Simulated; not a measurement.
Rock-salt SrSe, treated with PBE0-D3(BJ) (PAW).

Settings: plane-wave cutoff 460 eV, 8×8×8 k mesh, Fermi–Dirac smearing 0.01 eV, scalar-relativistic PAW data made under PBE.

Response to compression and expansion:

```tsv
V (Å³/atom)	P (GPa)	direct gap at Γ (eV)	smallest gap on the k mesh (eV)
27.978	2.83	5.036	3.524
28.715	1.35	4.892	3.595
29.451	0.05	4.756	3.659
29.882	-0.64	4.679	3.694
30.923	-2.09	4.502	3.771
```

The fundamental gap (3.66 eV at the equilibrium volume, on the SCF mesh) lies elsewhere than Γ–Γ.

Spin–orbit coupling is not included.

The program is a first-principles code.
